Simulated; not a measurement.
**Band gap of antifluorite Na2Se at several levels of theory**

No measured gap is given here.

```
level (code)                      value (eV)  cell (Å³/atom)
---------------------  ---------------------  --------------
LDA                   2.04 (direct)           24.44
r²SCAN+rVV10          2.63 (direct)           25.64
G0W0@HSE06                      ___           26.47
G0W0@r²SCAN   4.01 ± 0.001 (direct)           26.47
```

### Question
Some entries are withheld; supply them.

### Answer

- G0W0@HSE06, value (eV): 4.22 ± 0.006 (direct)

Computed values are for a static lattice. Levels without +SOC have no spin–orbit coupling; where heavier elements are present it shifts gaps, mostly down, and can invert bands.  A ± on a computed value is a rough bar: the spread of its extrapolation, a floor set from checks against published values, or a statistical error. G0W0@HSE06: GW on a hybrid start was not checked against another program. Values are at the level's own relaxed cell; G0W0@HSE06 at the measured cell; G0W0@r²SCAN at the measured cell. Cutoffs differ between the levels. The program's density-functional and Hartree–Fock values are scalar-relativistic unless marked +SOC, with PAW data made under PBE.
